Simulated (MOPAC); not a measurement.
**C3H3F3 (SMILES FC1C(F)C1F) at 6 levels**

Wanted: a comparison of 6 runs (MNDO, PM6, PM6-D3H4, PM6-ORG, PM7, RM1) of C3H3F3. 

Program for the calculation: MOPAC 23.2.5.

4 further runs of the same task are left out: 1 that didn't finish, 3 set aside as unsound or not needed.

### Step 1. The structure to begin with

C3H3F3: 9 atoms, total charge 0, spin state singlet. SMILES: `FC1C(F)C1F`. The shape is that of a GFN2-xTB optimisation.

Bond lengths: F1–C2 1.352 Å, C2–C3 1.508 Å, C3–F4 1.352 Å, C2–C5 1.501 Å, C3–C5 1.501 Å, C5–F6 1.355 Å, C2–H7 1.083 Å, C3–H8 1.083 Å, C5–H9 1.083 Å. Some angles: F1–C2–C3 119.8°, F1–C2–C5 117.6°, C3–C2–C5 59.8°, C2–C3–F4 119.8°, C2–C3–C5 59.9°, F4–C3–C5 117.6°, C2–C5–C3 60.3°, C2–C5–F6 118.4°, C3–C5–F6 118.4°, F1–C2–H7 111.5°.

### Step 2. Energy and gradient at MNDO (run 1)

Input file c3h3f3.mop:

```
MNDO 1SCF BONDS DISP GRADIENTS AUX(PRECISION=6) THREADS=1
C3H3F3

F 1.937290 1 -0.277030 1 0.057860 1
C 0.752560 1 0.189330 1 -0.395950 1
C -0.483130 1 -0.666920 1 -0.283570 1
F -0.400240 1 -1.896720 1 0.272070 1
C -0.302110 1 0.517200 1 0.620300 1
F -1.077250 1 1.609460 1 0.414920 1
H 0.881430 1 0.811850 1 -1.273210 1
H -1.213720 1 -0.642080 1 -1.083110 1
H -0.094840 1 0.354910 1 1.670700 1
```

Run with:

```bash
mopac c3h3f3.mop
```

c3h3f3.out:

```text
MOPAC v23.2.5
MNDO CALCULATION RESULTS
[...]
           Empirical Formula: C3 H3 F3  =     9 atoms
      MOLECULAR POINT GROUP   :   Cs
[...]
     SCF FIELD WAS ACHIEVED
[...]
                              SUM =       -115.55180 KCAL/MOL = FINAL HEAT OF FORMATION
          TOTAL ENERGY            =      -1863.74978 EV
          ELECTRONIC ENERGY       =      -5128.88112 EV
          CORE-CORE REPULSION     =       3265.13134 EV
          COSMO AREA              =        110.19 SQUARE ANGSTROMS
          COSMO VOLUME            =         95.76 CUBIC ANGSTROMS
          GRADIENT NORM           =        186.11340          =       62.03780 PER ATOM
          IONIZATION POTENTIAL    =         12.175766 EV
          HOMO LUMO ENERGIES (EV) =        -12.176  1.127
          NO. OF FILLED LEVELS    =         18
          MOLECULAR WEIGHT        =         96.0519         POINT GROUP:  Cs
[...]
 DIPOLE           X         Y         Z       TOTAL
 POINT-CHG.    -0.589     0.719    -0.995     1.361
 HYBRID        -0.053     0.066    -0.083     0.119
 SUM           -0.642     0.784    -1.078     1.480
[...]
 * JOB ENDED NORMALLY *
[...]
```

It took 0.12 s on 1 thread of Arm Neoverse V1, shared host.

### Step 3. Energy and gradient at PM6 (run 2)

Input file calc.mop:

```
PM6 1SCF BONDS GRADIENTS DISP AUX(PRECISION=6) THREADS=1
C3H3F3, PM6

F      1.937290 1    -0.277030 1     0.057860 1
C      0.752560 1     0.189330 1    -0.395950 1
C     -0.483130 1    -0.666920 1    -0.283570 1
F     -0.400240 1    -1.896720 1     0.272070 1
C     -0.302110 1     0.517200 1     0.620300 1
F     -1.077250 1     1.609460 1     0.414920 1
H      0.881430 1     0.811850 1    -1.273210 1
H     -1.213720 1    -0.642080 1    -1.083110 1
H     -0.094840 1     0.354910 1     1.670700 1
```

Run with:

```bash
mopac calc.mop
```

calc.out:

```text
MOPAC v23.2.5
PM6 CALCULATION RESULTS
[...]
           Empirical Formula: C3 H3 F3  =     9 atoms
      MOLECULAR POINT GROUP   :   Cs
[...]
     SCF FIELD WAS ACHIEVED
[...]
                              SUM =       -118.48678 KCAL/MOL = FINAL HEAT OF FORMATION
          TOTAL ENERGY            =      -1820.42343 EV
          ELECTRONIC ENERGY       =      -5033.06920 EV
          CORE-CORE REPULSION     =       3212.64577 EV
          COSMO AREA              =        110.19 SQUARE ANGSTROMS
          COSMO VOLUME            =         95.76 CUBIC ANGSTROMS
          GRADIENT NORM           =         58.31148          =       19.43716 PER ATOM
          IONIZATION POTENTIAL    =         12.128218 EV
          HOMO LUMO ENERGIES (EV) =        -12.128  1.426
          NO. OF FILLED LEVELS    =         18
          MOLECULAR WEIGHT        =         96.0519         POINT GROUP:  Cs
[...]
 DIPOLE           X         Y         Z       TOTAL
 POINT-CHG.    -0.549     0.667    -0.954     1.287
 HYBRID         0.092    -0.111     0.169     0.222
 SUM           -0.457     0.556    -0.785     1.065
[...]
 * JOB ENDED NORMALLY *
[...]
```

It took 0.08 s on 1 thread of Arm Neoverse V1, shared host.

Runs 3 to 5 aren't shown in full; the table further down has their settings and results.

### Step 4. A single-point energy at RM1 (run 6)

Input file run.mop:

```
DISP 1SCF RM1 AUX(PRECISION=9) THREADS=1
C3H3F3 energy
FC1C(F)C1F
F     0.000000  0    0.000000  0    0.000000  0   0   0   0
C     1.351673  1    0.000000  0    0.000000  0   1   0   0
C     1.507555  1  119.830600  1    0.000000  0   2   1   0
F     1.352041  1  119.802020  1    0.072490  1   3   2   1
C     1.500630  1  117.568540  1  -69.281410  1   3   4   2
F     1.355011  1  118.409430  1 -141.521120  1   5   3   4
H     1.083385  1  111.460200  1  145.090140  1   2   1   5
H     1.083348  1  111.438530  1 -145.126970  1   3   4   5
H     1.082885  1  112.168110  1  145.194570  1   5   6   2
```

Run with:

```bash
mopac run.mop
```

run.out:

```text
MOPAC v23.2.5
RM1 CALCULATION RESULTS
[...]
           Empirical Formula: C3 H3 F3  =     9 atoms
      MOLECULAR POINT GROUP   :   Cs
[...]
     SCF FIELD WAS ACHIEVED
[...]
                              SUM =       -107.25867 KCAL/MOL = FINAL HEAT OF FORMATION
          TOTAL ENERGY            =      -1879.38933 EV
          ELECTRONIC ENERGY       =      -5167.56438 EV
          CORE-CORE REPULSION     =       3288.17504 EV
          COSMO AREA              =        110.19 SQUARE ANGSTROMS
          COSMO VOLUME            =         95.59 CUBIC ANGSTROMS
          IONIZATION POTENTIAL    =         11.819194 EV
          HOMO LUMO ENERGIES (EV) =        -11.819  1.723
          NO. OF FILLED LEVELS    =         18
          MOLECULAR WEIGHT        =         96.0519         POINT GROUP:  Cs
[...]
              NET ATOMIC CHARGES AND DIPOLE CONTRIBUTIONS
  ATOM NO.   TYPE          CHARGE      No. of ELECS.   s-Pop       p-Pop
    1          F          -0.174118        7.1741     1.91724     5.25688
    2          C           0.044236        3.9558     1.17616     2.77961
    3          C           0.044177        3.9558     1.17624     2.77958
    4          F          -0.174319        7.1743     1.91735     5.25697
    5          C           0.034572        3.9654     1.17605     2.78938
    6          F          -0.182093        7.1821     1.91821     5.26388
    7          H           0.132635        0.8674     0.86737
    8          H           0.132714        0.8673     0.86729
    9          H           0.142195        0.8578     0.85780
 DIPOLE           X         Y         Z       TOTAL
 POINT-CHG.     1.144    -0.656    -0.527     1.420
 HYBRID        -0.093     0.053     0.048     0.117
 SUM            1.051    -0.602    -0.479     1.303
[...]
 * JOB ENDED NORMALLY *
[...]
```

Run time: 0.09 s. Hardware: 1 thread of Arm Neoverse V1, shared host.

### Step 5. All runs side by side

```csv
run,level,task,keywords,heat of formation (kcal/mol),dipole moment (D),HOMO energy (eV),LUMO energy (eV),wall time
1,MNDO,gradient,BONDS DISP,-115.55,1.48,-12.18,1.13,0.12 s
2,PM6,gradient,BONDS DISP,-118.49,1.06,-12.13,1.43,0.08 s
3,PM6-D3H4,gradient,BONDS DISP,-119.08,1.06,-12.13,1.43,0.08 s
4,PM6-ORG,gradient,BONDS DISP,-119.29,1.10,-12.21,0.50,0.09 s
5,PM7,gradient,BONDS DISP,-108.60,1.15,-12.22,1.27,0.08 s
6,RM1,energy,DISP,-107.26,1.30,-11.82,1.72,0.09 s
```

### Step 6. Outcome

| quantity | value |
| --- | --- |
| run 6: total energy | -69.06628 Eh |
| run 6: dipole moment | 1.30 D |
| run 6: HOMO energy | -11.82 eV |
| run 6: LUMO energy | 1.72 eV |
| run 6: HOMO–LUMO gap | 13.54 eV |
| run 6: heat of formation | -107.3 kcal/mol |

The dipole moment (its size) runs from 1.06 D (PM6) to 1.48 D (MNDO). The HOMO–LUMO gap runs from 12.71 eV (PM6-ORG) to 13.55 eV (PM6). Force-field and semi-empirical energies have zeros of their own, so their totals don't compare. All runs together took 0.54 s, the longest 0.12 s.
